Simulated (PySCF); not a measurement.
**Vertical ionisation energy: calculation against experiment**

Calculations with PySCF, energy level // structure level as listed. The prefix ma- adds diffuse s and p functions on all atoms but H.

```jsonl
{"molecule": "hydroxymethyl, [CH2]O (CH3O•, doublet)", "level": "PBE0-D3(BJ)/ma-def2-TZVP // GFN2-xTB", "computed / eV": "8.17", "measured / eV": "8.14", "difference": "0.03"}
{"molecule": "CCSCC(C)=O (C5H10OS)", "level": "ωB97X-D3(BJ)/ma-def2-TZVP // PBE0-D3(BJ)/ma-def2-SVP", "computed / eV": "8.81", "measured / eV": "8.72", "difference": "0.09"}
{"molecule": "p-fluoranil, O=C1C(F)=C(F)C(=O)C(F)=C1F (C6F4O2)", "level": "ωB97X-D3(BJ)/ma-def2-SVP // PBE0-D3(BJ)/def2-SVP", "computed / eV": "11.11", "measured / eV": "10.96", "difference": "0.15"}
{"molecule": "OC(C(F)(F)F)C(F)(F)F (C3H2F6O)", "level": "PBE0-D3(BJ)/ma-def2-SVP // PBE0-D3(BJ)/def2-SVP", "computed / eV": "12.20", "measured / eV": "12.23", "difference": "-0.03"}
{"molecule": "[F][Ge]([F])([F])[F] (F4Ge)", "level": "ωB97X-D3(BJ)/ma-def2-TZVP // GFN2-xTB", "computed / eV": "15.87", "measured / eV": "16.08", "difference": "-0.21"}
```

Measured values: NIST Chemistry WebBook, evaluated or the median of agreeing entries (photoelectron band maxima).

Task: What do calculation (ωB97X-D3(BJ)/ma-def2-SVP // PBE0-D3(BJ)/def2-SVP) and experiment give for dichlorophenylborane, `ClB(Cl)c1ccccc1` (C6H5BCl2)?

Result: Computed 9.71 eV, measured 9.52 eV.

Run times: 6 timed runs behind this (inputs of 5 to 17 atoms) took 21 s to 58 min of wall time each (median 14 min), on one thread of various Arm Neoverse and Intel Xeon processors. The hosts were shared with other jobs.
